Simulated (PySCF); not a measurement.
Isomers of C5H9N.

All values: CAM-B3LYP/def2-SVPD (PySCF) at GFN2-xTB geometries, gas phase, one conformer each. Core orbitals are frozen in the response; Δα² is half the sum of the squared differences of the principal polarisabilities.

Task: Rank by dipole moment, highest first.
A. `[CH:1]#[C:2][C@H:3]([CH3:4])[NH:5][CH3:6]` with C2–C3–N5–C6 -64°
B. `[CH:1]#[C:2][CH2:3][N:4]([CH3:5])[CH3:6]` with C2–C3–N4–C5 -64° (3-dimethylamino-1-propyne)
C. `[CH3:1][CH:2]([CH3:3])[C@H:4]1[CH:5]=[N:6]1` with C1–C2–C4–C5 -144°
D. `CC(C)(C)C#N`
E. `[NH2:1][CH2:2][C@H:3]1[C@H:4]2[CH2:5][C@@H:6]12` with H–N1–C2–C3 60° and -57°, N1–C2–C3–C4 -142°
F. `[NH:1]=[C:2]1[CH2:3][CH2:4][CH2:5][CH2:6]1` with N1–C2–C3–C4 169°, C2–C3–C4–C5 31°, C3–C4–C5–C6 -39°, C4–C5–C6–C2 32°

Result: D (4.14 D), F (2.50 D), C (2.25 D), E (2.00 D), B (0.97 D), A (0.49 D).

Task: Rank by polarisability anisotropy Δα, lowest first.
A. `[CH3:1][CH:2]([CH3:3])[C@H:4]1[CH:5]=[N:6]1` with C1–C2–C4–C5 -144°
B. `[CH3:1][N:2]([CH3:3])[C:4]1=[CH:5][CH2:6]1` with C1–N2–C4–C5 20°
C. `[CH:1]1=[N:2][CH2:3][CH2:4][CH2:5][CH2:6]1` with C1–N2–C3–C4 16°, N2–C3–C4–C5 -46°, C3–C4–C5–C6 60°, C4–C5–C6–C1 -45°
D. `[H]/[N:6]=[CH:5]/[CH2:4]/[CH:3]=[CH:2]/[CH3:1]` with C2–C3–C4–C5 111°, C3–C4–C5–N6 118°
E. `[CH:1]#[C:2][C@H:3]([CH3:4])[NH:5][CH3:6]` with C2–C3–N5–C6 -64°
F. `[NH2:1][CH2:2][C@H:3]1[C@H:4]2[CH2:5][C@@H:6]12` with H–N1–C2–C3 60° and -57°, N1–C2–C3–C4 -142°

Result: F (1.73 Å³), A (2.37 Å³), C (2.75 Å³), E (3.02 Å³), B (4.10 Å³), D (6.06 Å³).

All values together:

| SMILES | μ (D) | HOMO (eV) | LUMO (eV) | α (Å³) | Δα (Å³) |
| --- | --- | --- | --- | --- | --- |
| C#CCN(C)C | 0.97 | -7.82 | 1.32 | 10.11 | 4.09 |
| CC(C)[C@H]1C=N1 | 2.25 | -8.96 | 0.54 | 9.37 | 2.37 |
| C#CC[C@H](C)N | 1.17 | -8.43 | 1.33 | 10.03 | 4.14 |
| C1=NCCCC1 | 2.19 | -8.08 | 1.12 | 9.35 | 2.75 |
| C#C[C@H](C)NC | 0.49 | -8.10 | 1.34 | 9.98 | 3.02 |
| N=C1CCCC1 | 2.50 | -8.48 | 1.11 | 9.43 | 2.96 |
| NC[C@H]1[C@H]2C[C@@H]12 | 2.00 | -7.91 | 1.48 | 9.36 | 1.73 |
| CC(C)(C)C#N | 4.14 | -10.69 | 1.04 | 9.35 | 1.69 |
| C=NC1CCC1 | 1.37 | -8.63 | 0.90 | 9.85 | 3.91 |
| [H]/N=C/C/C=C/C | 2.14 | -8.50 | 0.78 | 10.49 | 6.06 |
| CN(C)C1=CC1 | 1.99 | -6.76 | 1.27 | 10.23 | 4.10 |

Conformers: `[CH:1]#[C:2][CH2:3][N:4]([CH3:5])[CH3:6]` with C2–C3–N4–C5 -64°; `[CH3:1][CH:2]([CH3:3])[C@H:4]1[CH:5]=[N:6]1` with C1–C2–C4–C5 -144°; `[CH:1]#[C:2][CH2:3][C@H:4]([CH3:5])[NH2:6]` with C2–C3–C4–C5 -172°, C3–C4–N6–H -57° and -177°; `[CH:1]1=[N:2][CH2:3][CH2:4][CH2:5][CH2:6]1` with C1–N2–C3–C4 16°, N2–C3–C4–C5 -46°, C3–C4–C5–C6 60°, C4–C5–C6–C1 -45°; `[CH:1]#[C:2][C@H:3]([CH3:4])[NH:5][CH3:6]` with C2–C3–N5–C6 -64°; `[NH:1]=[C:2]1[CH2:3][CH2:4][CH2:5][CH2:6]1` with N1–C2–C3–C4 169°, C2–C3–C4–C5 31°, C3–C4–C5–C6 -39°, C4–C5–C6–C2 32°; `[NH2:1][CH2:2][C@H:3]1[C@H:4]2[CH2:5][C@@H:6]12` with H–N1–C2–C3 60° and -57°, N1–C2–C3–C4 -142°; `[CH2:1]=[N:2][CH:3]1[CH2:4][CH2:5][CH2:6]1` with C1–N2–C3–C4 130°, N2–C3–C4–C5 128°, C3–C4–C5–C6 -12°, C4–C5–C6–C3 12°, N2–C3–C6–C5 -128°; `[H]/[N:6]=[CH:5]/[CH2:4]/[CH:3]=[CH:2]/[CH3:1]` with C2–C3–C4–C5 111°, C3–C4–C5–N6 118°; `[CH3:1][N:2]([CH3:3])[C:4]1=[CH:5][CH2:6]1` with C1–N2–C4–C5 20°.

Time and hardware: 11 timed runs behind this (TDDFT CAM-B3LYP/def2-SVPD; inputs of 15 atoms) took 26 s to 2.5 min of wall time each (median 37 s), on one thread of various Arm Neoverse and Intel Xeon processors (where recorded). Some hosts were shared with other jobs.
